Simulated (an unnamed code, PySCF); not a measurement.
System: CH₂BF₂O, net charge 0, doublet state. It need not be the lowest isomer of its formula. 
Geometry from a B3LYP-D3(BJ)/def2-TZVP (unnamed code) optimisation:
SMILES: [CH2]OB(F)F
```xyz
7

B      0.4771     0.0645    -0.0248
F      0.6860    -1.2355    -0.1945
F      1.5167     0.8790     0.0044
O     -0.7641     0.5843     0.1205
C     -1.9076    -0.1580     0.0932
H     -2.8127     0.3922     0.2818
H     -1.8385    -1.2326     0.0299
```
Charge 0, spin multiplicity 2.


Wanted: enthalpy of formation at 298 K (from the atomisation energy, B3LYP-D3(BJ)/def2-TZVP harmonic zero-point and thermal terms from the unnamed code, and the atoms' enthalpies of formation in the G2/97 table, which holds older values for B and Si; no spin-orbit terms, and no core term in the frozen-core levels), in kJ/mol. Correlated levels leave the core frozen unless marked. UHF or UKS for open shells. Spin-orbit coupling is left out. Non-relativistic. The coupled-cluster limit lacks core correlation, which all-electron functionals hold. Basis-set limits of correlation are two-point, X^-3; Hartree-Fock from the larger set. [CCSD(T)-MP2]/basis is that difference in the basis named.

```csv
level,program,enthalpy of formation at 298 K (kJ/mol),minus last row
HF/STO-3G,unnamed code,-216.3,642.0
HF-D3(BJ)/def2-TZVPD,PySCF + dftd3,-161.6,696.7
PBE/def2-TZVPD,unnamed code,-950.2,-91.9
PBE-D4/def2-TZVPD,unnamed code + dftd4,-959.9,-101.6
BLYP-D4/def2-TZVPD,unnamed code + dftd4,-878.3,-20.0
revPBE-D4/def2-TZVPD,unnamed code + dftd4,-851.9,6.4
B97M-V/def2-TZVPD,unnamed code,-866.4,-8.1
PBE0/STO-3G,unnamed code,-1162.1,-303.8
PBE0/def2-SVP,unnamed code,-920.3,-62.0
PBE0/def2-TZVPD,unnamed code,-864.8,-6.5
BHLYP/def2-TZVPD,unnamed code,-730.0,128.3
r2SCANh/def2-TZVPD,unnamed code,-866.1,-7.8
r2SCAN0/def2-TZVPD,unnamed code,-821.6,36.7
B2PLYP-D3(BJ)/def2-TZVPD,unnamed code + dftd3,-847.2,11.1
RPA@PBE/cc-pVTZ,unnamed code,-590.1,268.2
"RI-MP2/CBS(cc-pVTZ,cc-pVQZ)",unnamed code,-977.6,-119.3
CCSD(T)/STO-3G,unnamed code,-561.0,297.3
CCSD(T)/6-31G,unnamed code,-310.7,547.6
CCSD(T)/6-31G*,unnamed code,-660.9,197.4
CCSD(T)/cc-pVTZ,unnamed code,-783.4,74.9
"RI-MP2/CBS(cc-pVTZ,cc-pVQZ)+[CCSD(T)-MP2]/cc-pVTZ",unnamed code,-858.3,0.0
```
